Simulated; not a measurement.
Abstraction of H: C3H8S + SiH2(CH3) → C3H7S + SiH3(CH3)

Species: C3H8S (2-propanethiol) `CC(C)S`, singlet; SiH2(CH3), doublet; C3H7S `CC(C)[S]`, doublet; SiH3(CH3) (methylsilane), singlet. A radical takes H: the energy is the difference in strength between the S–H bond broken and the Si–H bond made.

Shapes, held fixed at every level: PBE0-D4/def2-TZVP. Flexible molecules stand in one conformer, not always the lowest. Programs: an electronic-structure code. The zero-point and thermal change to 298 K, harmonic and unscaled (PBE0-D4/def2-TZVP), is -1.1 kJ/mol.

| level | kind | ΔH(298 K) (kJ/mol) | less CCSD(T)/CBS estimate | core time (sum over the molecules) |
| --- | --- | --- | --- | --- |
| HF/def2-TZVPP | Hartree–Fock | -45.5 | -25.9 | – |
| SPW92/def2-TZVPP | LDA | +1.5 | +21.1 | 32 s |
| r2SCAN-D4/def2-TZVPP | meta-GGA | -12.6 | +7.0 | 1.9 min |
| BHLYP-D4/def2-TZVPP | global hybrid | -31.2 | -11.6 | 75 s |
| PBE0-D4/def2-TZVPP | global hybrid | -12.4 | +7.2 | 73 s |
| CCSD(T)/def2-SVP | coupled cluster or CI | -24.2 | -4.6 | 61 s |
| CCSD(T)/def2-TZVPP | coupled cluster or CI | -21.8 | -2.2 | 76 min |
| CCSD(T)/CBS estimate | coupled cluster or CI | -19.6 | 0.0 | 82 min |

The highest level, CCSD(T)/CBS estimate, gives ΔH(298 K) = -19.6 kJ/mol; the levels span -45.5 to +1.5. They disagree on the sign: 1 of 8 are positive. The column of differences is taken from that level and isn't an error. No measured value is set beside it here. Open shells run unrestricted. The CBS estimate extrapolates MP2 from def2-TZVPP and def2-QZVPP and adds CCSD(T) − MP2 in the triple-zeta set, cores frozen. Core time is wall time times threads, on shared x86 and Arm servers, and rough.

Cost: 28 of the runs behind this (inputs of 7 to 12 atoms) took 0.35 s to 18 min of wall time each (median 3.6 s), on 2 to 4 threads of Arm Neoverse V1 or Arm Neoverse V2 (where recorded). For example: CCSD(T)/def2-SVP single point (4 runs), 0.35 to 12 s each; PBE0-D4/def2-TZVP vibrational analysis (4 runs), 18 s to 2.8 min each. Each time covers all that its run computed. Some hosts were shared, so the times are rough. The program was a development build.
